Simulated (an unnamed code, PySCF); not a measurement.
Dimer: HCl (SMILES Cl) (first 2 atoms) with H2S (SMILES S); geometry from B3LYP-D3(BJ)/def2-TZVP, rigid monomers moved along the line of their centres of mass till H2···S3 is 2.15 Å.
(charge 0, multiplicity 1):
```xyz
5

Cl    -0.23467     0.31585    -0.70187
H     -0.51165     0.48620     0.55672
S     -0.86261     0.59822     2.67389
H      0.43139     0.36367     2.94816
H     -1.17716    -0.70630     2.73696
```

Monomers are frozen at their geometry in the pair; levels with a basis set take the counterpoise correction.

Frozen-core correlation. CBS(a, b) extrapolates the correlation energy as X⁻³ and adds the Hartree–Fock energy of set b.

Programs: unnamed code (Gaussian basis) for Hartree–Fock, density functionals and correlated methods; PySCF for the dispersion terms.

PBE/def2-TZVPPD gives -15.8 kJ/mol for the interaction energy.

Task: Where do these levels fall relative to PBE: PBE-D3(BJ)/def2-TZVPPD, r2SCAN/def2-TZVPPD, PBE0/def2-TZVPPD, wB97M-V/def2-TZVPPD, MP2/CBS(aug-cc-pV(T+d)Z, aug-cc-pV(Q+d)Z), MP2/CBS(aug-cc-pV(T+d)Z, aug-cc-pV(Q+d)Z) + ΔCCSD(T)/aug-cc-pV(T+d)Z.

Result: PBE-D3(BJ)/def2-TZVPPD -4.0; r2SCAN/def2-TZVPPD 0.6; PBE0/def2-TZVPPD 2.3; wB97M-V/def2-TZVPPD 6.1; MP2/CBS(aug-cc-pV(T+d)Z, aug-cc-pV(Q+d)Z) 1.9; MP2/CBS(aug-cc-pV(T+d)Z, aug-cc-pV(Q+d)Z) + ΔCCSD(T)/aug-cc-pV(T+d)Z 5.6 kJ/mol. 5 of 6 lie above PBE; the widest gap is to wB97M-V/def2-TZVPPD.

The unnamed code is a quantum-chemistry and plane-wave program.
